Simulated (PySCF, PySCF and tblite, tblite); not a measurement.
# C₃H₄FN: conformers and averaged spectra, part 2 of 2

PySCF and tblite. Atoms count from 0. Earlier steps stand in the parts before.

## 8. Single-point energy, conformer 2: PBE0/def2-TZVP

The job: settings as JSON, then the geometry in Å.

```
{"job": {"xc": "PBE0", "basis": "def2-TZVP", "kind": "sp"}, "charge": 0, "multiplicity": 1}
N      2.345836    -0.037350     1.181387
C      1.441673     0.162641     0.488472
C      0.302352     0.395964    -0.390440
C     -0.931350    -0.402634    -0.004723
F     -1.357635    -0.034760     1.237721
H      0.595252     0.140397    -1.421988
H      0.063435     1.471706    -0.378770
H     -1.734460    -0.206532    -0.735073
H     -0.711543    -1.483436    -0.001766
```

Standard output:

```text
coarse grid: 7888 points
cycle   1  E = -271.0375437785  dE =  5.280e-01  |g| = 5.894e-01  |ddm| = 2.271e+00
cycle   2  E = -270.8398131615  dE =  1.977e-01  |g| = 1.160e+00  |ddm| = 1.626e+00
cycle   3  E = -271.1020634816  dE = -2.623e-01  |g| = 1.691e-01  |ddm| = 1.173e+00
cycle   4  E = -271.1068333460  dE = -4.770e-03  |g| = 7.121e-02  |ddm| = 1.345e-01
cycle   5  E = -271.1077437674  dE = -9.104e-04  |g| = 1.298e-02  |ddm| = 5.992e-02
cycle   6  E = -271.1077786665  dE = -3.490e-05  |g| = 2.537e-03  |ddm| = 1.268e-02
cycle   7  E = -271.1077799365  dE = -1.270e-06  |g| = 5.197e-04  |ddm| = 2.587e-03
final grid: 77712 points
cycle   8  E = -271.1029588909  dE = -4.806e-05  |g| = 5.735e-03  |ddm| = 5.847e-02
cycle   9  E = -271.1029573420  dE =  1.549e-06  |g| = 6.493e-03  |ddm| = 9.443e-03
cycle  10  E = -271.1029660538  dE = -8.712e-06  |g| = 1.097e-03  |ddm| = 4.260e-03
cycle  11  E = -271.1029662143  dE = -1.605e-07  |g| = 4.227e-04  |ddm| = 1.151e-03
cycle  12  E = -271.1029662389  dE = -2.462e-08  |g| = 2.265e-04  |ddm| = 3.902e-04
cycle  13  E = -271.1029662493  dE = -1.041e-08  |g| = 3.465e-05  |ddm| = 1.479e-04
cycle  14  E = -271.1029662495  dE = -2.311e-10  |g| = 6.867e-06  |ddm| = 3.788e-05
converged SCF energy = -271.1029662495
```

It took 5.3 s on 1 thread of Arm Neoverse V2, shared host; peak memory 0.72 GiB.

In short: HOMO -9.49 eV, LUMO 0.26 eV; dipole 4.60 D.

## 9. Couplings, conformer 1: B3LYP/pcJ-1+pcSseg-1

The job: settings as JSON, then the geometry in Å.

```
{"job": {"xc": "B3LYP", "basis": {"default": "pcSseg-1", "H": "pcJ-1", "F": "pcJ-1"}, "nuclei": ["H", "F", "P", "Si", "B"], "kind": "j"}, "charge": 0, "multiplicity": 1}
N      2.408874    -0.606118     0.686360
C      1.493467    -0.102709     0.189307
C      0.316650     0.496413    -0.420783
C     -0.930045    -0.353640    -0.214778
F     -1.986959     0.274632    -0.808474
H      0.496064     0.632007    -1.499220
H      0.154654     1.497221     0.010276
H     -0.799207    -1.350645    -0.666534
H     -1.139937    -0.481165     0.859938
```

Standard output:

```text
coarse grid: 7888 points
cycle   1  E = -271.1771377419  dE =  4.947e-01  |g| = 6.022e-01  |ddm| = 2.418e+00
cycle   2  E = -270.9419388075  dE =  2.352e-01  |g| = 1.238e+00  |ddm| = 1.486e+00
cycle   3  E = -271.2403758520  dE = -2.984e-01  |g| = 1.972e-01  |ddm| = 1.035e+00
cycle   4  E = -271.2473079050  dE = -6.932e-03  |g| = 6.723e-02  |ddm| = 1.470e-01
cycle   5  E = -271.2481040877  dE = -7.962e-04  |g| = 1.491e-02  |ddm| = 5.234e-02
cycle   6  E = -271.2481512634  dE = -4.718e-05  |g| = 2.720e-03  |ddm| = 1.300e-02
cycle   7  E = -271.2481526688  dE = -1.405e-06  |g| = 7.389e-04  |ddm| = 1.923e-03
final grid: 77712 points
cycle   8  E = -271.2896813019  dE = -5.246e-05  |g| = 5.435e-03  |ddm| = 1.460e-02
cycle   9  E = -271.2896761954  dE =  5.106e-06  |g| = 7.765e-03  |ddm| = 7.956e-03
cycle  10  E = -271.2896868303  dE = -1.063e-05  |g| = 1.074e-03  |ddm| = 4.899e-03
cycle  11  E = -271.2896869848  dE = -1.545e-07  |g| = 5.679e-04  |ddm| = 1.055e-03
cycle  12  E = -271.2896870445  dE = -5.975e-08  |g| = 1.911e-04  |ddm| = 4.141e-04
cycle  13  E = -271.2896870519  dE = -7.366e-09  |g| = 2.372e-05  |ddm| = 1.271e-04
cycle  14  E = -271.2896870520  dE = -1.201e-10  |g| = 5.451e-06  |ddm| = 2.307e-05
converged SCF energy = -271.2896870520

Indirect spin-spin couplings (Hz)
  i      j    bonds     total        FC       PSO       DSO        SD
  4 F    5 H    3      6.527     5.579     1.650    -0.234    -0.467
  4 F    6 H    3      6.786     5.843     1.640    -0.224    -0.472
  4 F    7 H    2     52.493    47.205     9.959    -1.477    -3.194
  4 F    8 H    2     52.482    47.201     9.953    -1.476    -3.196
  5 H    6 H    2    -18.369   -18.323     2.008    -2.054         -
  5 H    7 H    3      6.018     6.107     0.311    -0.399         -
  5 H    8 H    3     13.898    14.335     2.445    -2.881         -
  6 H    7 H    3     13.862    14.298     2.445    -2.882         -
  6 H    8 H    3      5.934     6.024     0.319    -0.409         -
  7 H    8 H    2    -10.296   -10.105     1.914    -2.105         -
```

It took 7.2 s on 1 thread of Arm Neoverse V2, shared host; peak memory 0.62 GiB.

This run: HOMO -9.40 eV, LUMO 0.11 eV; dipole 2.13 D.

## 10. Couplings, conformer 2: B3LYP/pcJ-1+pcSseg-1

The job: settings as JSON, then the geometry in Å.

```
{"job": {"xc": "B3LYP", "basis": {"default": "pcSseg-1", "H": "pcJ-1", "F": "pcJ-1"}, "nuclei": ["H", "F", "P", "Si", "B"], "kind": "j"}, "charge": 0, "multiplicity": 1}
N      2.345836    -0.037350     1.181387
C      1.441673     0.162641     0.488472
C      0.302352     0.395964    -0.390440
C     -0.931350    -0.402634    -0.004723
F     -1.357635    -0.034760     1.237721
H      0.595252     0.140397    -1.421988
H      0.063435     1.471706    -0.378770
H     -1.734460    -0.206532    -0.735073
H     -0.711543    -1.483436    -0.001766
```

Standard output:

```text
coarse grid: 7888 points
cycle   1  E = -271.1726759790  dE =  4.997e-01  |g| = 6.104e-01  |ddm| = 2.424e+00
cycle   2  E = -270.9321311855  dE =  2.405e-01  |g| = 1.253e+00  |ddm| = 1.443e+00
cycle   3  E = -271.2388231564  dE = -3.067e-01  |g| = 2.011e-01  |ddm| = 1.021e+00
cycle   4  E = -271.2461167478  dE = -7.294e-03  |g| = 6.916e-02  |ddm| = 1.532e-01
cycle   5  E = -271.2469531215  dE = -8.364e-04  |g| = 1.518e-02  |ddm| = 5.279e-02
cycle   6  E = -271.2470015122  dE = -4.839e-05  |g| = 2.983e-03  |ddm| = 1.265e-02
cycle   7  E = -271.2470032373  dE = -1.725e-06  |g| = 6.803e-04  |ddm| = 2.063e-03
final grid: 77712 points
cycle   8  E = -271.2886471492  dE = -5.292e-05  |g| = 5.334e-03  |ddm| = 1.350e-02
cycle   9  E = -271.2886422221  dE =  4.927e-06  |g| = 7.579e-03  |ddm| = 7.475e-03
cycle  10  E = -271.2886525704  dE = -1.035e-05  |g| = 1.167e-03  |ddm| = 4.485e-03
cycle  11  E = -271.2886527675  dE = -1.971e-07  |g| = 5.808e-04  |ddm| = 1.097e-03
cycle  12  E = -271.2886528306  dE = -6.308e-08  |g| = 1.901e-04  |ddm| = 4.249e-04
cycle  13  E = -271.2886528376  dE = -7.084e-09  |g| = 2.334e-05  |ddm| = 1.279e-04
cycle  14  E = -271.2886528378  dE = -1.106e-10  |g| = 5.222e-06  |ddm| = 2.231e-05
converged SCF energy = -271.2886528378

Indirect spin-spin couplings (Hz)
  i      j    bonds     total        FC       PSO       DSO        SD
  4 F    5 H    3     41.473    43.106     0.662    -2.127    -0.168
  4 F    6 H    3     10.372     8.976     2.022    -0.254    -0.372
  4 F    7 H    2     51.777    46.396    10.054    -1.471    -3.201
  4 F    8 H    2     53.942    48.854     9.759    -1.404    -3.266
  5 H    6 H    2    -19.624   -19.557     2.078    -2.145         -
  5 H    7 H    3      2.172     2.217     0.186    -0.232         -
  5 H    8 H    3      1.515     1.591     0.383    -0.460         -
  6 H    7 H    3      5.555     5.639     0.279    -0.364         -
  6 H    8 H    3     14.128    14.569     2.440    -2.881         -
  7 H    8 H    2    -10.667   -10.449     1.968    -2.185         -
```

It took 7.3 s on 1 thread of Arm Neoverse V2, shared host; peak memory 0.62 GiB.

Key values: HOMO -9.25 eV, LUMO 0.03 eV; dipole 4.59 D.

## 11. Averages: properties at PBE0/pcSseg-2

The job: settings as JSON, then the geometry in Å.

```
{"job": {"study": "conf", "smiles": "N#CCCF", "search": {"seed": 760, "n_embed": 90, "ff_keep": 14, "window": 4.0, "nmax": 7, "temps": [220, 260, 298.15, 340, 380], "t_ref": 298.15, "order": 0.001, "geom": true}, "level": {"nmr": {"xc": "PBE0", "basis": "pcSseg-2"}, "sp": {"xc": "PBE0", "basis": "def2-TZVP"}, "j": {"xc": "B3LYP", "basis": {"default": "pcSseg-1", "H": "pcJ-1", "F": "pcJ-1"}, "nuclei": ["H", "F", "P", "Si", "B"], "top": 4}}, "kind": "conf"}, "charge": 0, "multiplicity": 1}
N      2.408874    -0.606118     0.686360
C      1.493467    -0.102709     0.189307
C      0.316650     0.496413    -0.420783
C     -0.930045    -0.353640    -0.214778
F     -1.986959     0.274632    -0.808474
H      0.496064     0.632007    -1.499220
H      0.154654     1.497221     0.010276
H     -0.799207    -1.350645    -0.666534
H     -1.139937    -0.481165     0.859938
```

Standard output:

```text
conformer  sym    E(xTB)   E(DFT)   G(298.15 K)  weight  dipole/D
    1     Cs      0.000    0.000    0.000   0.5833    2.272
    2     C1      1.140    0.606    0.199   0.4167    4.595

mean shielding (ppm) by class
class atoms           220 K      260 K   298.15 K      340 K      380 K
  0 N  0            -43.733    -43.672    -43.628     -43.59    -43.561
  1 C  1             60.933     60.822      60.74      60.67     60.616
  2 C  2            163.112    163.049    163.002    162.962    162.932
  3 C  3             101.96    101.967    101.972    101.976     101.98
  4 F  4             412.35    412.498    412.608    412.702    412.773
  5 H  5,6           28.754      28.76     28.765     28.769     28.772
  6 H  7,8           26.809      26.81     26.811     26.812     26.813
```

The search (ETKDG and KDG, MMFF94s, GFN2-xTB) embedded 90 structures, kept 2 distinct ones after the force field and 2 after xTB; 2 were carried on (window 4.0 kcal/mol at the search's own energies). Energies: PBE0/def2-TZVP with D3(BJ).

Conformer by conformer (298 K):

```
no.  group  mirror pair  ΔE xTB  ΔE DFT    ΔG  weight (%)  μ (D)  C1–C2–C3–F4 (°)      A, B, C (GHz)
  1     Cs           no    0.00    0.00  0.00        58.3   2.27              180  27.70, 2.29, 2.17
  2     C1          yes    1.14    0.61  0.20        41.7   4.59               62  11.68, 3.20, 2.71
```

Energies in kcal/mol. ΔG holds xTB vibrations and rotation, symmetry numbers and mirror pairs.

Weights (%) by temperature:

```
no.  220 K  260 K  298 K  340 K  380 K
  1   66.9   62.0   58.3   55.2   52.8
  2   33.1   38.0   41.7   44.8   47.2
```

How the weights hang on the way they are made:

```
                      scheme    1   2  mean μ (D)
             DFT free energy   58  42        3.24
DFT energy, symmetry counted   58  42        3.24
            DFT energy alone   74  26        2.89
xTB energy, symmetry counted   77  23        2.80
             xTB free energy   78  22        2.79
       lowest conformer only  100   0        2.27
               equal weights   50  50        3.43
```

Shifts against references run at the same level (¹⁹F CFCl3 175.8, ¹³C TMS 184.1, ¹H TMS 31.25, ¹⁵N NH3 261.7 ppm of shielding), by class of atoms, at 298 K:

```
 atoms                            environment   no. 1   no. 2  average
    C1                         nitrile carbon   122.4   124.7    123.4
    C3                    sp3 CH2 bonded to F    82.2    82.1     82.2
    C2                 sp3 CH2 α to a nitrile    20.6    21.9     21.1
H7, H8     hydrogen on an sp3 CH2 bonded to F    4.44    4.42     4.43
H5, H6  hydrogen on an sp3 CH2 α to a nitrile    2.54    2.40     2.48
    N0                       nitrile nitrogen   305.8   304.6    305.3
    F4              fluorine on an sp3 carbon  -235.5  -238.6   -236.8
```

Couplings (Hz, B3LYP/pcJ-1+pcSseg-1; one pair named for each class), from conformers that hold 100 % of the weight:

```
 pair  bonds  no. 1  no. 2  average
F4–H7      2   52.5   52.9     52.6
H5–H6      2  -18.4  -19.6    -18.9
H7–H8      2  -10.3  -10.7    -10.4
F4–H5      3    6.7   25.9     14.7
H5–H8      3   13.9    3.5      9.6
H5–H7      3    6.0    8.2      6.9
```

Effective distances for nuclear Overhauser effects, ⟨r⁻⁶⟩^(−1/6) over all pairs of two classes (Å): H5···H7 2.64.

## 12. What came out

What follows sums up all 2 parts.

| quantity | value |
| --- | --- |
| conformers | 2; the first in weight is no. 1 (Cs), 58 % at 298 K |
| root-mean-square dipole | 3.44 D |
| averaged ¹³C shifts (PBE0/pcSseg-2) | 123.4, 82.2, 21.1 ppm |
| averaged ¹H shifts (PBE0/pcSseg-2) | 4.43, 2.48 ppm |
| averaged ¹⁹F shifts (PBE0/pcSseg-2) | -236.8 ppm |

In words: At 298 K conformer 1 holds 58 % of the ensemble (67 % at 220 K, 53 % at 380 K). Among conformers over 5 %, C1 differs by 2.3 ppm, while the average moves by 0.3 ppm from 220 to 380 K. Among vicinal couplings, F4–H5 differs most between the conformers listed (6.7 for no. 1, 25.9 for no. 2; average 14.7 Hz).
